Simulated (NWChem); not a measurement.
# O2F (SMILES [O]OF) at UPW6B95/cc-pVTZ-DK (DKH3)

What is the vertical ionisation energy of O2F at UPW6B95/cc-pVTZ-DK (DKH3)? 

The results are computed with NWChem 7.3.0.

1 further run of the same task is left out (set aside as unsound or not needed).

### Step 1. Starting point

O2F has 3 atoms, charge 0, and is taken as a doublet. SMILES: `[O]OF`. Geometry: relaxed at GFN2-xTB.

Bond lengths: O1–O2 1.194 Å. A long bond or contact: O2–F3 1.563 Å.

### Step 2. Energy and forces at UPW6B95/cc-pVTZ-DK (DKH3)

fo2.nw reads:

```
echo
start fo2
memory total 2200 mb

geometry units angstrom noautoz
 O        0.949760      -0.292600       0.491570
 O        0.124690       0.486900       0.122000
 F       -1.074440      -0.194290      -0.613560
end

basis spherical bse
 O library cc-pVTZ-DK
 F library cc-pVTZ-DK
end

relativistic
 douglas-kroll dk3
end

dft
 xc pw6b95
 mult 2
 grid fine
 convergence energy 1e-08
 maxiter 200
 mulliken
end

task dft gradient
```

On the command line:

```
nwchem fo2.nw > fo2.out
```

Output, shortened:

```text
[...]
 Group name             Cs
[...]
          Wavefunction type:  spin polarized.
          No. of atoms     :     3
          No. of electrons :    25
[...]
          Charge           :     0
          Spin multiplicity:     2
[...]
          AO basis - number of functions:    90
[...]
              XC Information
              --------------
                       PW6B95 Method XC Functional
                     Hartree-Fock (Exact) Exchange  0.280
                    PW6B95 GGA Exchange Functional  0.720
                      PW6B95 Correlation Potential  1.000
[...]
 d= 0,ls=0.0,diis     1   -250.4209077669 -3.20D+02  8.77D-03  5.57D-01     6.2
[...]
 d= 0,ls=0.0,diis    17   -250.6155065513 -1.95D-09  4.29D-07  1.36D-10    48.2
[...]
         Total DFT energy =     -250.615506551322
      One electron energy =     -483.509443904533
           Coulomb energy =      191.380356803846
    Exchange-Corr. energy =      -27.740362150442
 Nuclear repulsion energy =       69.253942699807
[...]
      Total Density - Mulliken Population Analysis
     ---------------------------------------------
    Atom       Charge   Shell Charges
 -----------   ------   -------------------------------------------------------
    1 O    8     7.98   1.95  0.27  1.05  0.63  1.24  1.94  0.84  0.01  0.05  0.00
    2 O    8     7.80   1.95  0.28  1.07  0.58  1.20  1.91  0.72  0.01  0.08  0.01
    3 F    9     9.22   1.95  0.29  1.07  0.67  1.55  2.29  1.39  0.00  0.01  0.00
[...]
      <S2> =      0.7886 (Exact =     0.7500)
[...]
  wavefunction    = open shell
[...]
                         DFT ENERGY GRADIENTS
    atom               coordinates                        gradient
                 x          y          z           x          y          z
   1 O      -0.582927   2.102497   0.000000   -0.003629   0.012042   0.000000
   2 O       0.930647   0.429878   0.000000   -0.000762  -0.011774   0.000000
   3 F      -0.309085  -2.251000   0.000000    0.004390  -0.000268   0.000000
[...]
```

Run time: 63 s. Hardware: 1 thread of AMD EPYC 7R43 (Zen 3), shared host; peak memory 0.12 GiB.

### Step 3. The singlet cation, same level

fo2.nw reads:

```
START fo2
TITLE "FO2 PW6B95"
memory total 2200 mb
charge 1

GEOMETRY units angstrom noautosym nocenter noautoz
   O      0.949760    -0.292600     0.491570
   O      0.124690     0.486900     0.122000
   F     -1.074440    -0.194290    -0.613560
END

BASIS "ao basis" spherical bse
   * library cc-pVTZ-DK
END

RELATIVISTIC
   douglas-kroll dk3
END

DFT
   xc pw6b95
   grid fine
   convergence energy 1e-08
   maxiter 150
   mulliken
   print medium
END

TASK dft gradient
```

On the command line:

```
nwchem fo2.nw > fo2.out
```

Output, shortened:

```text
[...]
          Wavefunction type:  closed shell.
          No. of atoms     :     3
          No. of electrons :    24
[...]
          Charge           :     1
          Spin multiplicity:     1
[...]
          AO basis - number of functions:    90
[...]
              XC Information
              --------------
                       PW6B95 Method XC Functional
                     Hartree-Fock (Exact) Exchange  0.280
                    PW6B95 GGA Exchange Functional  0.720
                      PW6B95 Correlation Potential  1.000
[...]
 d= 0,ls=0.0,diis     1   -249.7182665279 -3.19D+02  4.87D-02  3.85D+00     6.2
[...]
 d= 0,ls=0.0,diis    14   -250.1370258733 -5.68D-09  2.39D-07  1.70D-09    39.4
         Total DFT energy =     -250.137025873320
      One electron energy =     -473.607539291708
           Coulomb energy =      181.407687594820
    Exchange-Corr. energy =      -27.191116876239
 Nuclear repulsion energy =       69.253942699807
[...]
      Total Density - Mulliken Population Analysis
     ---------------------------------------------
    Atom       Charge   Shell Charges
 -----------   ------   -------------------------------------------------------
    1 O    8     7.58   1.95  0.29  1.11  0.58  1.17  1.84  0.58  0.01  0.05  0.00
    2 O    8     7.52   1.95  0.30  1.12  0.53  1.14  1.84  0.55  0.01  0.09  0.01
    3 F    9     8.90   1.95  0.30  1.11  0.64  1.52  2.24  1.15  0.00  0.01  0.00
[...]
  wavefunction    = closed shell
[...]
                         DFT ENERGY GRADIENTS
    atom               coordinates                        gradient
                 x          y          z           x          y          z
   1 O       1.794786  -0.552934   0.928933    0.087574  -0.080374   0.039485
   2 O       0.235630   0.920108   0.230547   -0.047633   0.101452  -0.015161
   3 F      -2.030397  -0.367155  -1.159460   -0.039940  -0.021078  -0.024324
[...]
```

It took 54 s on 1 thread of AMD EPYC 7R43 (Zen 3), shared host; peak memory 0.12 GiB.

### Step 4. Results

Level: UPW6B95/cc-pVTZ-DK (DKH3).

| quantity | value |
| --- | --- |
| doublet O2F: total energy | -250.61551 Eh |
| doublet O2F: dipole moment | 1.44 D |
| doublet O2F: HOMO energy (highest over α and β) | -9.73 eV |
| doublet O2F: LUMO energy (lowest over α and β) | -3.98 eV |
| doublet O2F: ⟨S²⟩ | 0.789 |
| doublet O2F: largest force on an atom | 0.647 eV/Å |
| singlet cation: total energy | -250.13703 Eh |
| singlet cation: HOMO energy | -21.02 eV |
| singlet cation: LUMO energy | -16.19 eV |
| singlet cation: HOMO–LUMO gap | 4.83 eV |
| singlet cation: largest force on an atom | 6.441 eV/Å |
| vertical ionisation energy (to the singlet cation) | 13.020 eV |

What this shows: The vertical ionisation energy comes to 13.02 eV (1256 kJ/mol). The largest force (doublet O2F) is 0.65 eV/Å: the shape isn't a stationary point for this species at this level. Only the singlet of the ionised species was computed; a triplet could lie lower. Mulliken charges (singlet cation) run from +0.10 on F3 to +0.48 on O2.
